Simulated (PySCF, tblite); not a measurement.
# C4H4: changes of charge

Aim: compute the changes of charge of C4H4 (`C#CC=C`).

Computed with tblite 0.8.0 and PySCF 2.14.0 and routines of our own; the level stands in each step. Atoms count from 0.

## (1) The system as given

8 atoms, charge 0, multiplicity 1; geometry from: start built from the parent or by distance geometry.

## (2) Geometry optimisation with GFN2-xTB

Job settings and geometry (Å):

```
{"job": {"kind": "relax", "xc": "GFN2-xTB", "basis": "xTB"}, "charge": 0, "multiplicity": 1}
C      0.856100     0.379600     1.906100
C      0.123600     0.220700     0.907900
C     -0.689200     0.021200    -0.215500
C     -0.153500    -0.335600    -1.390900
H      1.460000     0.548700     2.779500
H     -1.791900     0.196900    -0.152500
H      0.929100    -0.516300    -1.461300
H     -0.716000    -0.496500    -2.266800
```

Run with:

```bash
$ OMP_NUM_THREADS=1 python redox_run.py task.json out
```

This one command runs all jobs of the session in turn.

Log:

```text
step      E/eV     max force
  0    -285.24658    4.587
  1    -284.98340   11.073
  2    -285.38747    1.264
  3    -285.40658    0.463
  4    -285.42144    0.522
  5    -285.42631    0.355
  6    -285.42860    0.131
  7    -285.42980    0.118
  8    -285.43055    0.116
  9    -285.43084    0.061
 10    -285.43104    0.052
 11    -285.43128    0.065
 12    -285.43165    0.073
 13    -285.43210    0.068
 14    -285.43250    0.059
 15    -285.43285    0.064
 16    -285.43324    0.071
 17    -285.43363    0.064
 18    -285.43394    0.050
 19    -285.43416    0.041
 20    -285.43437    0.061
 21    -285.43460    0.063
 22    -285.43477    0.042
 23    -285.43483    0.017
 24    -285.43484    0.008
```

Along the way: (the energy doesn't fall at every step)

```csv
step,energy from step 0 (eV),largest force (eV/Å)
0,0.0000,4.5866
1,0.2632,11.0731
2,-0.1409,1.2636
3,-0.1600,0.4632
4,-0.1749,0.5216
5,-0.1797,0.3555
6,-0.1820,0.1310
7,-0.1832,0.1181
8,-0.1840,0.1160
9,-0.1843,0.0612
10,-0.1845,0.0517
11,-0.1847,0.0651
12,-0.1851,0.0733
13,-0.1855,0.0676
14,-0.1859,0.0592
15,-0.1863,0.0637
16,-0.1867,0.0707
17,-0.1870,0.0639
18,-0.1874,0.0495
19,-0.1876,0.0414
20,-0.1878,0.0614
21,-0.1880,0.0626
22,-0.1882,0.0421
23,-0.1882,0.0173
24,-0.1883,0.0078
```

Distances of close pairs at the start and the end, largest changes first:

```
 bond  before (Å)  after (Å)  change (Å)
C0–C1       1.248      1.201      -0.047
C2–H5       1.118      1.083      -0.035
C0–H4       1.075      1.049      -0.026
C3–H7       1.053      1.077      +0.023
C3–H6       1.100      1.077      -0.022
C2–C3       1.340      1.328      -0.012
C1–C2       1.401      1.411      +0.010
```

The next job starts from the end point, and lists it.

## (3) Harmonic vibrations with GFN2-xTB

Job settings and geometry (Å):

```
{"job": {"kind": "ir", "xc": "GFN2-xTB", "basis": "xTB"}, "charge": 0, "multiplicity": 1}
C      0.810010     0.395791     1.914661
C      0.151372     0.226092     0.924908
C     -0.638924     0.025298    -0.226530
C     -0.139339    -0.349973    -1.398022
H      1.389149     0.543401     2.776718
H     -1.700490     0.197987    -0.095701
H      0.915780    -0.522549    -1.531291
H     -0.769444    -0.497222    -2.258393
```

Log:

```text
mode    cm-1     km/mol
  1     192.8      0.12
  2     274.5      0.48
  3     480.5      3.34
  4     581.3     14.98
  5     664.3     16.96
  6     708.0      5.17
  7     884.0      9.07
  8     914.2      1.48
  9     994.0     19.99
 10    1081.2      0.88
 11    1269.1      0.92
 12    1400.9      0.26
 13    1664.8      2.05
 14    2255.4      0.66
 15    3038.8     30.07
 16    3105.1     14.97
 17    3133.2     42.01
 18    3396.0      2.85
ZPE 155.743  H(298)-E 170.563  G(298)-E 86.829 kJ/mol  S 280.84 J/(mol K)
```

The strongest bands and the atoms that carry them (share of the mass-weighted mode):

| cm⁻¹ | km/mol | atoms |
| --- | --- | --- |
| 581 | 15.0 | H4 46 %, H7 12 %, C2 11 %, C0 11 % |
| 664 | 17.0 | H4 79 %, C0 10 % |
| 708 | 5.2 | H4 39 %, C2 23 %, H7 11 %, H6 10 % |
| 884 | 9.1 | H7 58 %, C3 21 % |
| 994 | 20.0 | H5 50 %, H6 42 % |
| 3039 | 30.1 | H5 92 % |
| 3105 | 15.0 | H6 56 %, H7 40 % |
| 3133 | 42.0 | H7 53 %, H6 37 % |

## (4) Geometry optimisation at PBE0-D3(BJ)/ma-def2-SVP

The job, as its differences from that of step 3:

```diff
@@ -1,2 +1,2 @@
-{"job": {"kind": "ir", "xc": "GFN2-xTB", "basis": "xTB"}, "charge": 0, "multiplicity": 1}
+{"job": {"xc": "PBE0", "basis": "ma-def2-SVP", "d3": "d3bj", "grid": 1, "kind": "geom"}, "charge": 0, "multiplicity": 1}
 C      0.810010     0.395791     1.914661
```

Log:

```text
step   0  E = -154.43093474  max force = 0.017538
step   1  E = -154.43277421  max force = 0.002930
step   2  E = -154.43278738  max force = 0.000208
optimisation converged
```

Wall time 5.5 s (1 thread of Arm Neoverse V1, shared host).

Along the way:

```csv
step,energy from step 0 (eV),largest force component (eV/Å)
0,0.0000,0.9018
1,-0.0501,0.1507
2,-0.0504,0.0107
```

Close pairs (by a distance rule), those that changed most:

```csv
bond,before (Å),after (Å),change (Å)
C0–H4,1.049,1.075,+0.026
C3–H7,1.077,1.092,+0.016
C3–H6,1.077,1.093,+0.015
C2–C3,1.328,1.342,+0.014
C0–C1,1.201,1.215,+0.014
C2–H5,1.083,1.097,+0.013
C1–C2,1.411,1.423,+0.013
```

The next job starts from the end point, and lists it.

```csv
at the end point,value
point group (found at 0.08 Å tolerance),Cs
"rotational constants (GHz, main isotopes)","50.789, 4.703, 4.304"
dipole moment (D),0.42
```

## (5) Harmonic vibrations (C₄H₄): PBE0-D3(BJ)/ma-def2-SVP

Job settings and geometry (Å):

```
{"job": {"xc": "PBE0", "basis": "ma-def2-SVP", "d3": "d3bj", "grid": 2, "kind": "hessian"}, "charge": 0, "multiplicity": 1}
C      0.814202     0.405019     1.946399
C      0.160764     0.225721     0.938159
C     -0.628769     0.021792    -0.228587
C     -0.141378    -0.356876    -1.419805
H      1.399452     0.560898     2.834238
H     -1.706089     0.193424    -0.115871
H      0.926254    -0.536869    -1.568679
H     -0.806028    -0.495353    -2.275666
```

Log:

```text
coarse grid: 6824 points
cycle   1  E = -154.3846382515  dE =  3.661e-01  |g| = 2.799e-01  |ddm| = 4.127e+00
cycle   2  E = -154.3921098582  dE = -7.472e-03  |g| = 2.270e-01  |ddm| = 1.174e+00
cycle   3  E = -154.4070053974  dE = -1.490e-02  |g| = 2.360e-02  |ddm| = 4.950e-01
cycle   4  E = -154.4070333428  dE = -2.795e-05  |g| = 2.139e-02  |ddm| = 5.137e-02
cycle   5  E = -154.4071435125  dE = -1.102e-04  |g| = 5.883e-03  |ddm| = 2.737e-02
cycle   6  E = -154.4071521977  dE = -8.685e-06  |g| = 2.124e-03  |ddm| = 8.326e-03
final grid: 66320 points
cycle   7  E = -154.4327855523  dE = -1.051e-05  |g| = 5.194e-03  |ddm| = 4.533e-02
cycle   8  E = -154.4327769181  dE =  8.634e-06  |g| = 7.878e-03  |ddm| = 1.785e-02
cycle   9  E = -154.4327920713  dE = -1.515e-05  |g| = 1.702e-03  |ddm| = 9.845e-03
cycle  10  E = -154.4327928512  dE = -7.800e-07  |g| = 3.172e-04  |ddm| = 1.966e-03
cycle  11  E = -154.4327928787  dE = -2.747e-08  |g| = 7.589e-05  |ddm| = 4.417e-04
cycle  12  E = -154.4327928803  dE = -1.626e-09  |g| = 9.158e-06  |ddm| = 9.944e-05
cycle  13  E = -154.4327928804  dE = -1.739e-11  |g| = 4.012e-06  |ddm| = 2.171e-05
converged SCF energy = -154.4327928804

mode    cm-1
  1     224.1
  2     335.2
  3     555.5
  4     680.9
  5     700.2
  6     713.9
  7     902.5
  8     952.8
  9    1003.7
 10    1098.7
 11    1298.6
 12    1418.5
 13    1696.0
 14    2225.5
 15    3171.6
 16    3180.0
 17    3284.7
 18    3477.6
ZPE 161.019  H(298)-E 175.156  G(298)-E 92.645 kJ/mol  S 276.74 J/(mol K)
```

Wall time 57 s (1 thread of Arm Neoverse V1, shared host); peak memory 1.4 GiB.

Zero-point energy 161.02 kJ/mol (xTB gave 155.74).

## (6) Single point (C₄H₄): wB97X-D3(BJ)/ma-def2-TZVP

Geometry: PBE0-D3(BJ)/ma-def2-SVP.

The job, as its differences from that of step 5:

```diff
@@ -1,2 +1,2 @@
-{"job": {"xc": "PBE0", "basis": "ma-def2-SVP", "d3": "d3bj", "grid": 2, "kind": "hessian"}, "charge": 0, "multiplicity": 1}
+{"job": {"kind": "sp", "xc": "wB97X", "basis": "ma-def2-TZVP", "d3": "d3bj", "grid": 2}, "charge": 0, "multiplicity": 1}
 C      0.814202     0.405019     1.946399
```

Log:

```text
coarse grid: 6824 points
cycle   1  E = -154.8524839378  dE =  4.971e-01  |g| = 2.515e-01  |ddm| = 2.534e+00
cycle   2  E = -154.8685070083  dE = -1.602e-02  |g| = 1.147e-01  |ddm| = 6.626e-01
cycle   3  E = -154.8713656445  dE = -2.859e-03  |g| = 4.423e-02  |ddm| = 1.963e-01
cycle   4  E = -154.8717700172  dE = -4.044e-04  |g| = 2.280e-02  |ddm| = 6.012e-02
cycle   5  E = -154.8718976519  dE = -1.276e-04  |g| = 4.179e-03  |ddm| = 2.611e-02
cycle   6  E = -154.8719030927  dE = -5.441e-06  |g| = 1.087e-03  |ddm| = 1.031e-02
final grid: 66320 points
cycle   7  E = -154.8603044653  dE = -2.266e-05  |g| = 1.695e-03  |ddm| = 1.083e-01
cycle   8  E = -154.8603048747  dE = -4.094e-07  |g| = 1.090e-03  |ddm| = 6.165e-03
cycle   9  E = -154.8603051411  dE = -2.664e-07  |g| = 3.434e-04  |ddm| = 1.208e-03
cycle  10  E = -154.8603051678  dE = -2.666e-08  |g| = 1.300e-04  |ddm| = 3.872e-04
cycle  11  E = -154.8603051719  dE = -4.104e-09  |g| = 3.899e-05  |ddm| = 1.437e-04
converged SCF energy = -154.8603051719
```

It took 3.9 s on 1 thread of Arm Neoverse V1, shared host; peak memory 0.58 GiB.

## (7) Single point (C₄H₄+ (doublet)): wB97X-D3(BJ)/ma-def2-TZVP

Geometry: PBE0-D3(BJ)/ma-def2-SVP, that of another charge or spin state.

The job, as its differences from that of step 6:

```diff
@@ -1,2 +1,2 @@
-{"job": {"kind": "sp", "xc": "wB97X", "basis": "ma-def2-TZVP", "d3": "d3bj", "grid": 2}, "charge": 0, "multiplicity": 1}
+{"job": {"kind": "sp", "xc": "wB97X", "basis": "ma-def2-TZVP", "d3": "d3bj", "grid": 2}, "charge": 1, "multiplicity": 2}
 C      0.814202     0.405019     1.946399
```

Log:

```text
final grid: 66320 points
cycle   1  E = -154.5059796442  dE = -2.859e-02  |g| = 1.125e-01  |ddm| = 3.745e-01
cycle   2  E = -154.5108683633  dE = -4.889e-03  |g| = 6.133e-02  |ddm| = 2.242e-01
cycle   3  E = -154.5127372399  dE = -1.869e-03  |g| = 2.039e-02  |ddm| = 7.038e-02
cycle   4  E = -154.5130209816  dE = -2.837e-04  |g| = 7.226e-03  |ddm| = 2.322e-02
cycle   5  E = -154.5131992477  dE = -1.783e-04  |g| = 2.461e-03  |ddm| = 2.297e-02
cycle   6  E = -154.5132212052  dE = -2.196e-05  |g| = 1.394e-03  |ddm| = 7.367e-03
cycle   7  E = -154.5132242853  dE = -3.080e-06  |g| = 4.682e-04  |ddm| = 2.854e-03
cycle   8  E = -154.5132250665  dE = -7.812e-07  |g| = 2.273e-04  |ddm| = 1.477e-03
cycle   9  E = -154.5132252566  dE = -1.901e-07  |g| = 1.149e-04  |ddm| = 7.106e-04
cycle  10  E = -154.5132253135  dE = -5.692e-08  |g| = 5.568e-05  |ddm| = 3.743e-04
cycle  11  E = -154.5132253261  dE = -1.256e-08  |g| = 2.416e-05  |ddm| = 2.299e-04
cycle  12  E = -154.5132253269  dE = -8.024e-10  |g| = 1.006e-05  |ddm| = 4.737e-05
converged SCF energy = -154.5132253269
```

Run time: 9.5 s. Hardware: 1 thread of Arm Neoverse V1, shared host; peak memory 0.61 GiB.

## (8) Single point (C₄H₄): wB97X-D3(BJ)/ma-def2-TZVP

Geometry: PBE0-D3(BJ)/ma-def2-SVP, that of another charge or spin state.

Job settings and geometry (Å):

```
{"job": {"kind": "sp", "xc": "wB97X", "basis": "ma-def2-TZVP", "d3": "d3bj", "grid": 2}, "charge": 0, "multiplicity": 1}
C      0.819076     0.368382     1.924941
C      0.124356     0.214204     0.914067
C     -0.661940     0.045582    -0.204810
C     -0.118505    -0.330707    -1.429218
H      1.427769     0.504722     2.812199
H     -1.742615     0.219505    -0.109059
H      0.956502    -0.506612    -1.543327
H     -0.765168    -0.457721    -2.303938
```

Log:

```text
coarse grid: 6824 points
cycle   1  E = -154.8459320418  dE =  4.465e-01  |g| = 2.362e-01  |ddm| = 2.471e+00
cycle   2  E = -154.8614993175  dE = -1.557e-02  |g| = 1.026e-01  |ddm| = 5.734e-01
cycle   3  E = -154.8640105156  dE = -2.511e-03  |g| = 3.737e-02  |ddm| = 1.728e-01
cycle   4  E = -154.8643425355  dE = -3.320e-04  |g| = 1.836e-02  |ddm| = 6.042e-02
cycle   5  E = -154.8644262545  dE = -8.372e-05  |g| = 5.194e-03  |ddm| = 2.093e-02
cycle   6  E = -154.8644343367  dE = -8.082e-06  |g| = 1.055e-03  |ddm| = 1.030e-02
final grid: 66320 points
cycle   7  E = -154.8525583150  dE = -2.227e-05  |g| = 1.438e-03  |ddm| = 9.420e-02
cycle   8  E = -154.8525587671  dE = -4.521e-07  |g| = 6.599e-04  |ddm| = 5.252e-03
cycle   9  E = -154.8525588524  dE = -8.528e-08  |g| = 3.655e-04  |ddm| = 1.140e-03
cycle  10  E = -154.8525588833  dE = -3.093e-08  |g| = 1.448e-04  |ddm| = 3.631e-04
cycle  11  E = -154.8525588892  dE = -5.843e-09  |g| = 2.381e-05  |ddm| = 1.495e-04
converged SCF energy = -154.8525588892
```

It took 3.8 s on 1 thread of Arm Neoverse V1, shared host; peak memory 0.58 GiB.

## (9) Single point (C4H4): wB97X-D3(BJ)/ma-def2-TZVP in dimethylsulfoxide

Geometry: PBE0-D3(BJ)/ma-def2-SVP.

Job settings and geometry (Å):

```
{"job": {"kind": "sp", "xc": "wB97X", "basis": "ma-def2-TZVP", "d3": "d3bj", "grid": 2, "solvent": "dimethylsulfoxide"}, "charge": 0, "multiplicity": 1}
C      0.814202     0.405019     1.946399
C      0.160764     0.225721     0.938159
C     -0.628769     0.021792    -0.228587
C     -0.141378    -0.356876    -1.419805
H      1.399452     0.560898     2.834238
H     -1.706089     0.193424    -0.115871
H      0.926254    -0.536869    -1.568679
H     -0.806028    -0.495353    -2.275666
```

Log:

```text
final grid: 66320 points
cycle   1  E = -154.8658967541  dE = -5.300e-04  |g| = 1.311e-02  |ddm| = 2.323e-01
cycle   2  E = -154.8659467221  dE = -4.997e-05  |g| = 9.592e-03  |ddm| = 6.488e-02
cycle   3  E = -154.8659694241  dE = -2.270e-05  |g| = 3.078e-03  |ddm| = 1.474e-02
cycle   4  E = -154.8659730220  dE = -3.598e-06  |g| = 1.259e-03  |ddm| = 9.188e-03
cycle   5  E = -154.8659737105  dE = -6.885e-07  |g| = 2.322e-04  |ddm| = 4.356e-03
cycle   6  E = -154.8659737483  dE = -3.778e-08  |g| = 1.535e-04  |ddm| = 7.227e-04
cycle   7  E = -154.8659737624  dE = -1.413e-08  |g| = 3.337e-05  |ddm| = 5.446e-04
cycle   8  E = -154.8659737639  dE = -1.482e-09  |g| = 1.515e-05  |ddm| = 1.136e-04
converged SCF energy = -154.8659737639
```

Run time: 4.4 s. Hardware: 1 thread of Arm Neoverse V1, shared host; peak memory 0.62 GiB.

## (10) Single point (C4H4− (doublet)): wB97X-D3(BJ)/ma-def2-TZVP

Geometry: PBE0-D3(BJ)/ma-def2-SVP, that of another charge or spin state.

The job, as its differences from that of step 9:

```diff
@@ -1,2 +1,2 @@
-{"job": {"kind": "sp", "xc": "wB97X", "basis": "ma-def2-TZVP", "d3": "d3bj", "grid": 2, "solvent": "dimethylsulfoxide"}, "charge": 0, "multiplicity": 1}
+{"job": {"kind": "sp", "xc": "wB97X", "basis": "ma-def2-TZVP", "d3": "d3bj", "grid": 2}, "charge": -1, "multiplicity": 2}
 C      0.814202     0.405019     1.946399
```

Log:

```text
final grid: 66320 points
cycle   1  E = -154.8170753741  dE = -9.580e-03  |g| = 1.556e-01  |ddm| = 8.744e-01
cycle   2  E = -154.8169119980  dE =  1.634e-04  |g| = 1.642e-01  |ddm| = 8.190e-01
cycle   3  E = -154.8304890325  dE = -1.358e-02  |g| = 2.314e-02  |ddm| = 2.170e-01
cycle   4  E = -154.8308052281  dE = -3.162e-04  |g| = 5.851e-03  |ddm| = 5.805e-02
cycle   5  E = -154.8309546386  dE = -1.494e-04  |g| = 3.822e-03  |ddm| = 1.304e-01
cycle   6  E = -154.8310058392  dE = -5.120e-05  |g| = 1.828e-03  |ddm| = 7.291e-02
cycle   7  E = -154.8310273203  dE = -2.148e-05  |g| = 8.618e-04  |ddm| = 4.954e-02
cycle   8  E = -154.8310333328  dE = -6.012e-06  |g| = 3.108e-04  |ddm| = 1.946e-02
cycle   9  E = -154.8310342716  dE = -9.388e-07  |g| = 1.418e-04  |ddm| = 5.453e-03
cycle  10  E = -154.8310344194  dE = -1.478e-07  |g| = 5.398e-05  |ddm| = 3.930e-03
cycle  11  E = -154.8310344375  dE = -1.818e-08  |g| = 2.784e-05  |ddm| = 1.669e-03
cycle  12  E = -154.8310344403  dE = -2.779e-09  |g| = 1.367e-05  |ddm| = 8.241e-04
converged SCF energy = -154.8310344403
```

Run time: 9.6 s. Hardware: 1 thread of Arm Neoverse V1, shared host; peak memory 0.61 GiB.

## (11) Geometry optimisation with GFN2-xTB

This step treats C₄H₄− (doublet), labelled `[CH]=[C-]C=C` (the label fixes atoms and charge, not where charge and spin sit).

Job settings and geometry (Å):

```
{"job": {"kind": "relax", "xc": "GFN2-xTB", "basis": "xTB"}, "charge": -1, "multiplicity": 2}
C      0.830400     0.398900     1.941100
C      0.150000     0.234400     0.915100
C     -0.611300     0.014200    -0.225400
C     -0.143900    -0.342300    -1.440400
H      1.396200     0.557100     2.845600
H     -1.717100     0.191700    -0.124600
H      0.926700    -0.531000    -1.579700
H     -0.794600    -0.486300    -2.270600
```

Log:

```text
step      E/eV     max force
  0    -288.33327    3.785
  1    -288.42451    1.792
  2    -288.45809    1.053
  3    -288.45447    1.520
  4    -288.46947    0.196
  5    -288.47139    0.163
  6    -288.47506    0.170
  7    -288.47579    0.093
  8    -288.47623    0.055
  9    -288.47647    0.073
 10    -288.47674    0.062
 11    -288.47702    0.066
 12    -288.47762    0.103
 13    -288.47917    0.171
 14    -288.47999    0.422
 15    -288.48499    0.343
 16    -288.49508    0.491
 17    -288.49805    0.730
 18    -288.53597    0.605
 19    -288.55543    0.613
 20    -288.49649    1.141
 21    -288.57431    0.551
 22    -288.58326    0.491
 23    -288.59938    0.293
 24    -288.60977    0.232
 25    -288.61832    0.241
 26    -288.62242    0.163
 27    -288.62359    0.108
 28    -288.62509    0.105
 29    -288.62600    0.152
 30    -288.62675    0.150
 31    -288.62746    0.099
 32    -288.62816    0.069
 33    -288.62872    0.096
 34    -288.62926    0.153
 35    -288.62986    0.169
 36    -288.63046    0.130
 37    -288.63082    0.066
 38    -288.63096    0.028
 39    -288.63103    0.032
 40    -288.63111    0.039
 41    -288.63121    0.050
 42    -288.63133    0.051
 43    -288.63142    0.036
 44    -288.63148    0.025
 45    -288.63152    0.022
 46    -288.63155    0.017
 47    -288.63157    0.008
```

Along the way: (not every step is listed) (the energy doesn't fall at every step)

| step | energy from step 0 (eV) | largest force (eV/Å) |
| --- | --- | --- |
| 0 | 0.0000 | 3.7853 |
| 1 | -0.0912 | 1.7920 |
| 2 | -0.1248 | 1.0531 |
| 3 | -0.1212 | 1.5204 |
| 4 | -0.1362 | 0.1958 |
| 5 | -0.1381 | 0.1628 |
| 6 | -0.1418 | 0.1701 |
| 7 | -0.1425 | 0.0933 |
| 8 | -0.1430 | 0.0551 |
| 11 | -0.1437 | 0.0656 |
| 14 | -0.1467 | 0.4219 |
| 17 | -0.1648 | 0.7304 |
| 20 | -0.1632 | 1.1413 |
| 23 | -0.2661 | 0.2933 |
| 26 | -0.2891 | 0.1635 |
| 29 | -0.2927 | 0.1523 |
| 32 | -0.2949 | 0.0690 |
| 35 | -0.2966 | 0.1687 |
| 38 | -0.2977 | 0.0283 |
| 41 | -0.2979 | 0.0501 |
| 42 | -0.2981 | 0.0508 |
| 43 | -0.2981 | 0.0356 |
| 44 | -0.2982 | 0.0251 |
| 45 | -0.2982 | 0.0221 |
| 46 | -0.2983 | 0.0169 |
| 47 | -0.2983 | 0.0081 |

Close pairs (by a distance rule), those that changed most:

| bond | before (Å) | after (Å) | change (Å) |
| --- | --- | --- | --- |
| C2–C3 | 1.350 | 1.400 | +0.051 |
| C2–H5 | 1.124 | 1.097 | -0.027 |
| C1–C2 | 1.389 | 1.367 | -0.022 |
| C3–H7 | 1.065 | 1.083 | +0.019 |
| C3–H6 | 1.096 | 1.081 | -0.015 |
| C0–C1 | 1.242 | 1.251 | +0.009 |
| C0–H4 | 1.079 | 1.082 | +0.004 |

The end geometry stands in the next job.

## (12) Harmonic vibrations with GFN2-xTB

Job settings and geometry (Å):

```
{"job": {"kind": "ir", "xc": "GFN2-xTB", "basis": "xTB"}, "charge": -1, "multiplicity": 2}
C      0.763748     0.105030     2.032950
C      0.172818     0.258038     0.941211
C     -0.587092     0.028053    -0.171469
C     -0.115309    -0.305183    -1.447025
H      1.341828     0.756739     2.674970
H     -1.662260     0.230226    -0.084540
H      0.922001    -0.559428    -1.615539
H     -0.799212    -0.476894    -2.269500
```

Log:

```text
mode    cm-1     km/mol
  1     193.0     49.14
  2     206.2      2.31
  3     319.8      2.01
  4     446.3      0.04
  5     479.4      4.54
  6     625.2      4.02
  7     714.5    271.92
  8     781.2      4.09
  9     930.9      3.19
 10    1102.0      0.70
 11    1246.5     15.20
 12    1402.4    110.01
 13    1506.8     49.18
 14    2053.6    230.52
 15    2833.8    300.26
 16    2922.8    581.60
 17    2991.8    267.05
 18    3025.8    187.92
ZPE 142.247  H(298)-E 158.629  G(298)-E 70.358 kJ/mol  S 296.06 J/(mol K)
```

Which atoms move in the most intense modes:

```csv
cm⁻¹,km/mol,atoms
714,271.9,"H4 79 %, C0 15 %"
1402,110.0,"H7 34 %, C2 31 %, H6 18 %, H5 10 %"
1507,49.2,"C3 28 %, C2 27 %, H6 20 %, H7 15 %"
2054,230.5,"C1 63 %, C0 26 %"
2834,300.3,H5 92 %
2923,581.6,H4 89 %
2992,267.1,H7 92 %
3026,187.9,H6 93 %
```

## (13) Relaxing the molecule at PBE0-D3(BJ)/ma-def2-SVP

This step treats C₄H₄− (doublet), labelled `[CH]=[C-]C=C` (the label fixes atoms and charge, not where charge and spin sit).

The job, as its differences from that of step 12:

```diff
@@ -1,2 +1,2 @@
-{"job": {"kind": "ir", "xc": "GFN2-xTB", "basis": "xTB"}, "charge": -1, "multiplicity": 2}
+{"job": {"xc": "PBE0", "basis": "ma-def2-SVP", "d3": "d3bj", "grid": 1, "kind": "geom"}, "charge": -1, "multiplicity": 2}
 C      0.763748     0.105030     2.032950
```

Log:

```text
step   0  E = -154.41591509  max force = 0.024681
step   1  E = -154.41839986  max force = 0.006597
step   2  E = -154.41860754  max force = 0.004697
step   3  E = -154.41897389  max force = 0.001061
step   4  E = -154.41902144  max force = 0.000577
step   5  E = -154.41902649  max force = 0.000088
optimisation converged
```

It took 18 s on 1 thread of Arm Neoverse V1, shared host.

Step by step:

```csv
step,energy from step 0 (eV),largest force component (eV/Å)
0,0.0000,1.2691
1,-0.0676,0.3392
2,-0.0733,0.2415
3,-0.0832,0.0546
4,-0.0845,0.0297
5,-0.0847,0.0045
```

Close pairs (by a distance rule), those that changed most:

```csv
bond,before (Å),after (Å),change (Å)
C0–C1,1.251,1.269,+0.019
C0–H4,1.082,1.096,+0.013
C3–H6,1.081,1.094,+0.013
C1–C2,1.367,1.379,+0.012
C3–H7,1.083,1.094,+0.011
C2–C3,1.400,1.407,+0.007
C2–H5,1.097,1.102,+0.004
```

The end geometry stands in the next job.

| at the end point | value |
| --- | --- |
| point group (found at 0.08 Å tolerance) | C1 |
| rotational constants (GHz, main isotopes) | 48.925, 4.551, 4.201 |
| ⟨S²⟩ | 0.762 |

(Continued in part 2 of 2.)
